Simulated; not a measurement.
hcp Co

All values below come from PBEsol (PAW).

Settings: plane-wave cutoff 500 eV, 22×14×1 k mesh (along the axes of the cell as run), Fermi–Dirac smearing 0.1 eV, scalar-relativistic PAW data made under PBE.

Cell: relaxed at this level.

surface energy of the (10-10) face: 3.41 J/m²
work function of the (10-10) face: 4.26 eV

The slab of 12 atoms is relaxed and unreconstructed. Of the two ways to cut this face, it has the one with the wide spacing below the outermost layer. Real Co(10-10) ends with the narrow spacing there, so both values are for the less stable termination.

The computed numbers hold no vibrational or temperature effects.

Cost on a shared machine: roughly 90 core-minutes.

The program is a first-principles code.
